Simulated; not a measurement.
The input, for the program:

```yaml
crystal:
  periodic: [false, false, false]
  atoms:
    - {symbol: Al, position_ang: [0.000000, -0.106575, 1.314094]}
    - {symbol: Na, position_ang: [0.000000, 0.051482, -1.657438]}
    - {symbol: H, position_ang: [0.000000, 1.678655, 2.626958]}
basis:
  gaussian: {orbitals: def2-mTZVP}
correlation: {method: sc_nevpt2, electrons: outside_noble_gas, active_space: {window: {electrons: 3, orbitals: 3}}}
accuracy: high
magnetization: {spin_polarized: true, initial_magnetization: 1}
```

```sh
$ dft run in.yaml --threads 1 --pin off --events-out ev --progress --plain --max-ram 2393MiB
```

What does the program do with this input?

Refused. The input was made wrong on purpose (active space on unrestricted orbitals), so the run isn't a sound calculation of what was asked.
```
Error: invalid value for `correlation.active_space`: it starts from restricted Hartree–Fock orbitals; set hamiltonian.xc: hf without magnetization.spin_polarized
```

Timing: the run behind this (3 atoms in its input) lasted 0.03 s of wall time on one thread of AMD EPYC 7B13. The host was shared, and the program was a development build.
